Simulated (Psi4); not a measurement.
# CH2F2N (SMILES N[C](F)F) at UCAM-B3LYP/6-311+G(d,p)

Aim: the vertical ionisation energy of CH2F2N at UCAM-B3LYP/6-311+G**, from 2 runs. 

The calculation is run with Psi4 1.11.

1 further run of the same task is left out (set aside as unsound or not needed).

### Step 1. The structure to begin with

The species is CH2F2N (6 atoms), meant as a doublet with charge 0. As SMILES, `N[C](F)F`. Geometry: relaxed at GFN2-xTB. This is one conformer, not always the lowest.

Bond lengths: N1–C2 1.374 Å, C2–F3 1.353 Å, C2–F4 1.350 Å, N1–H5 1.011 Å, N1–H6 1.009 Å. Angles: N1–C2–F3 116.0°, N1–C2–F4 115.5°, F3–C2–F4 109.4°, C2–N1–H5 116.4°, C2–N1–H6 115.8°, H5–N1–H6 115.4°.

### Step 2. Energy and forces at UCAM-B3LYP/6-311+G(d,p)

Contents of ch2f2n.dat:

```
memory 1.6 GB

molecule mol {
  0 2
  N
  C 1 1.374099
  F 2 1.35349 1 116.04119
  F 2 1.35033 3 109.39516 1 132.8941
  H 1 1.011258 2 116.40855 4 0.73032
  H 1 1.009039 5 115.44159 2 140.671
  units angstrom
  symmetry c1
}

set globals {
  basis 6-311+G**
  reference uks
  puream true
  e_convergence 1e-09
  d_convergence 1e-08
  scf_type pk
  dft_radial_points 99
  dft_spherical_points 590
  maxiter 200
}

energy_value, wavefunction = gradient("cam-b3lyp", return_wfn=True)
oeprop(wavefunction, "MAYER_INDICES", "QUADRUPOLE", "DIPOLE")
```

Run with:

```console
psi4 -i ch2f2n.dat -o ch2f2n.out -n 1
```

ch2f2n.out:

```text
[...]
  Running in c1 symmetry.
[...]
  Nuclear repulsion =  124.503113972259143
[...]
  Multiplicity = 2
[...]
  Nalpha       = 17
  Nbeta        = 16
[...]
    Number of basis functions: 100
[...]
   @UKS iter   1:  -293.51442192216973   -3.07497e-01   7.08538e-03 ADIIS/DIIS
[...]
   @UKS iter  13:  -293.69370267024925   -9.83391e-12   6.27767e-09 DIIS
[...]
   @S^2 Observed:                7.527467948E-01
[...]
    Orbital Energies [Eh]
    ---------------------
    Alpha Occupied:
       1A    -24.786556     2A    -24.784557     3A    -14.431043
       4A    -10.439860     5A     -1.364933     6A     -1.306142
       7A     -1.031044     8A     -0.760880     9A     -0.669112
      10A     -0.652254    11A     -0.608465    12A     -0.593872
      13A     -0.528505    14A     -0.521477    15A     -0.497349
      16A     -0.414273    17A     -0.272679
    Alpha Virtual:
      18A      0.027564    19A      0.074351    20A      0.074521
      21A      0.083589    22A      0.111842    23A      0.122807
      24A      0.158387    25A      0.177272    26A      0.178544
[...]
  @UKS Final Energy:  -293.69370267024925
   => Energetics <=
    Nuclear Repulsion Energy =            124.5031139722591433
    One-Electron Energy =                -652.2834938770325834
    Two-Electron Energy =                 259.1730026622407763
    DFT Exchange-Correlation Energy =     -25.0863254277165879
    Empirical Dispersion Energy =           0.0000000000000000
    VV10 Nonlocal Energy =                  0.0000000000000000
    Total Energy =                       -293.6937026702492517
[...]
  -Total Gradient:
     Atom            X                  Y                   Z
    ------   -----------------  -----------------  -----------------
       1        0.006657739487     0.001843770513    -0.002696613802
       2       -0.005618554275    -0.002910434448    -0.013910271988
       3        0.002013276139    -0.003679408671     0.008224140340
       4       -0.002280586548     0.004067771953     0.008953007747
       5       -0.000450937978     0.000592499452    -0.000725048465
       6       -0.000346063303     0.000079786916     0.000179393953
[...]
 Multipole Moments:
 ------------------------------------------------------------------------------------
     Multipole            Electronic (a.u.)      Nuclear  (a.u.)        Total (a.u.)
 ------------------------------------------------------------------------------------
 L = 1.  Multiply by 2.5417464519 to convert [e a0] to [Debye]
 Dipole X            :         -0.5523942            0.3779461           -0.1744481
 Dipole Y            :         -0.2303244            0.1208894           -0.1094350
 Dipole Z            :          3.4324154           -4.5148279           -1.0824125
 Magnitude           :                                                    1.1018280
 L = 2.  Multiply by 1.3450342976 to convert [e a0^2] to [Debye ang]
 Quadrupole XX       :        -38.6829153           21.1270977          -17.5558176
 Quadrupole XY       :         28.8599691          -29.4954231           -0.6354540
[...]
```

It took 41 s on 1 thread of Intel Xeon Platinum 8375C at 2.90GHz (Ice Lake), shared host; peak memory 0.79 GiB.

### Step 3. The singlet cation

Contents of run.py:

```python
import numpy as np
from ase.calculators.psi4 import Psi4
from ase import Atoms

mol = Atoms(['N', 'C', 'F', 'F', 'H', 'H'], positions=[
    [-0.055670, 0.765210, 0.162270],
    [-0.430060, -0.545930, -0.007710],
    [0.159200, -1.443730, 0.816100],
    [-0.384220, -1.004480, -1.276970],
    [0.207890, 1.269690, -0.673600],
    [0.502860, 0.959250, 0.979920],
])
calc = Psi4(atoms=mol, method='cam-b3lyp', basis='6-311+G**', memory='1600MB', num_threads=1, charge=1, multiplicity=1, label='calc')
calc.psi4.set_options({'puream': True, 'e_convergence': 1e-09, 'd_convergence': 1e-08, 'scf_type': 'pk', 'dft_radial_points': 99, 'dft_spherical_points': 590})
mol.calc = calc

forces = mol.get_forces()
print(f'energy: {mol.get_potential_energy():.6f} eV')
print('forces / eV A^-1')
print(np.round(forces, 5))
```

Run with:

```console
python run.py
```

calc.dat:

```text
[...]
  Running in c1 symmetry.
[...]
  Nuclear repulsion =  124.503114752314147
[...]
  Multiplicity = 1
[...]
  Nalpha       = 16
  Nbeta        = 16
[...]
    Number of basis functions: 100
[...]
   @RKS iter   1:  -293.17335674131789    3.35678e-02   7.12912e-03 DIIS/ADIIS
[...]
   @RKS iter  12:  -293.36866280638856   -2.84217e-12   3.66055e-09 DIIS
[...]
    Orbital Energies [Eh]
    ---------------------
    Doubly Occupied:
       1A    -25.093222     2A    -25.092808     3A    -14.755483
       4A    -10.819325     5A     -1.661472     6A     -1.599762
       7A     -1.333202     8A     -1.048410     9A     -0.960479
      10A     -0.950365    11A     -0.890973    12A     -0.878310
      13A     -0.813966    14A     -0.799837    15A     -0.781663
      16A     -0.694785
[...]
  @RKS Final Energy:  -293.36866280638856
   => Energetics <=
    Nuclear Repulsion Energy =            124.5031147523141470
    One-Electron Energy =                -642.3530801965407591
    Two-Electron Energy =                 249.2857858235526578
    DFT Exchange-Correlation Energy =     -24.8044831857145773
    Empirical Dispersion Energy =           0.0000000000000000
    VV10 Nonlocal Energy =                  0.0000000000000000
    Total Energy =                       -293.3686628063885564
[...]
 Multipole Moments:
 ------------------------------------------------------------------------------------
     Multipole            Electronic (a.u.)      Nuclear  (a.u.)        Total (a.u.)
 ------------------------------------------------------------------------------------
 L = 1.  Multiply by 2.5417464519 to convert [e a0] to [Debye]
 Dipole X            :         -0.6681562            0.8766302            0.2084741
 Dipole Y            :         -2.7062660            4.3879561            1.6816901
 Dipole Z            :         -0.3948655            0.7200649            0.3251994
 Magnitude           :                                                    1.7254848
[...]
  -Total Gradient:
     Atom            X                  Y                   Z
    ------   -----------------  -----------------  -----------------
       1        0.032826986149     0.090521904274     0.006609989778
       2       -0.157120578245    -0.016593847885     0.039478271711
       3        0.065518420624    -0.039788945892     0.025149926663
       4        0.039631115572    -0.020088944695    -0.065005895932
       5        0.013659230123    -0.009275998342     0.009815609095
       6        0.005500224833    -0.004802620977    -0.016063202318
[...]
```

Standard output:

```text
energy: -7982.967931 eV
forces / eV A^-1
[[-1.68803 -4.65482 -0.3399 ]
 [ 8.07946  0.85329 -2.03005]
 [-3.36909  2.04603 -1.29326]
 [-2.03791  1.03302  3.34274]
 [-0.70239  0.47699 -0.50474]
 [-0.28283  0.24696  0.826  ]]
```

Run time: 29 s. Hardware: 1 thread of Intel Xeon Platinum 8375C at 2.90GHz (Ice Lake), shared host; peak memory 0.8 GiB.

### Step 4. Outcome

At UCAM-B3LYP/6-311+G**:

| quantity | value |
| --- | --- |
| doublet CH2F2N: total energy | -293.69370 Eh |
| doublet CH2F2N: dipole moment | 2.80 D |
| doublet CH2F2N: HOMO energy (highest over α and β) | -7.42 eV |
| doublet CH2F2N: LUMO energy (lowest over α and β) | -0.36 eV |
| doublet CH2F2N: ⟨S²⟩ | 0.753 |
| doublet CH2F2N: largest force on an atom | 0.786 eV/Å |
| singlet cation: total energy | -293.36866 Eh |
| singlet cation: HOMO energy | -18.91 eV |
| singlet cation: LUMO energy | -10.15 eV |
| singlet cation: HOMO–LUMO gap | 8.75 eV |
| singlet cation: largest force on an atom | 8.374 eV/Å |
| vertical ionisation energy (to the singlet cation) | 8.845 eV |

The vertical ionisation energy comes to 8.84 eV (204 kcal/mol). The largest force (doublet CH2F2N) is 0.79 eV/Å: the shape isn't a stationary point for this species at this level. Only the singlet of the ionised species was computed; a triplet could lie lower.
